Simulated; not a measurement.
Geometry optimisation, UKS LDA/STO-3G.

Input file:

```yaml
crystal:
  periodic: [false, false, false]
  atoms:
    - { symbol: C, position_ang: [-0.0963, 1.1726, -0.9737] }
    - { symbol: C, position_ang: [-0.3751, 0.0278, -0.5013] }
    - { symbol: C, position_ang: [0.2543, -0.5445, 0.6931] }
    - { symbol: F, position_ang: [-0.3877, -1.5608, 1.1941] }
    - { symbol: H, position_ang: [0.0367, 2.1827, -1.4033] }
    - { symbol: H, position_ang: [-1.0715, -0.6037, -1.0178] }
    - { symbol: H, position_ang: [0.4211, 0.1998, 1.506] }
    - { symbol: H, position_ang: [0.04388, 0.73829, 0.21127] }
magnetization:
  spin_polarized: true
  initial_magnetization: 1
basis:
  gaussian: { orbitals: STO-3G }
hamiltonian:
  xc: lda
relax:
  f_tol: 0.02
  max_steps: 50
```

Launched with:

```bash
$ dft run input.yaml --threads 1 --pin off --max-ram 2048MiB --backend cpu --events-out ev --progress --plain --runs-dir out
```

Question: Where does it end, and by what steps?

Answer: The forces met the threshold. Limits of this set-up: minimal basis. After 11 steps the energy has fallen by 8.750 eV; H8 moved furthest, 1.27 Å. The start is strongly strained (largest force component 11 eV/Å), so its close contacts needn't be bonds. Parted: C2–H8.

| step | energy less start (eV) | largest force component (eV/Å) | accepted |
| --- | --- | --- | --- |
| 0 | 0.0000 | 11.070 | yes |
| 1 | -3.1027 | 8.214 | yes |
| 2 | -5.4195 | 5.683 | yes |
| 3 | -6.9268 | 3.390 | yes |
| 4 | -7.8200 | 2.161 | yes |
| 5 | -8.3146 | 0.921 | yes |
| 6 | -8.5900 | 0.943 | yes |
| 7 | -8.7078 | 0.565 | yes |
| 8 | -8.7398 | 0.519 | yes |
| 9 | -8.7498 | 0.071 | yes |
| 10 | -8.7500 | 0.075 | yes |
| 11 | -8.7502 | 0.012 | yes |

```xyz
8
Properties=species:S:1:pos:R:3
C -0.025 1.290 -0.687
C -0.386 -0.010 -0.392
C -0.088 -0.650 0.827
F -0.458 -1.926 1.075
H -0.278 1.747 -1.650
H -0.938 -0.600 -1.141
H 0.470 -0.140 1.640
H 0.529 1.901 0.036
```

Time of the run: 14 s on 1 thread of Arm Neoverse V2, with other jobs on the host, peak memory 0.1 GiB.
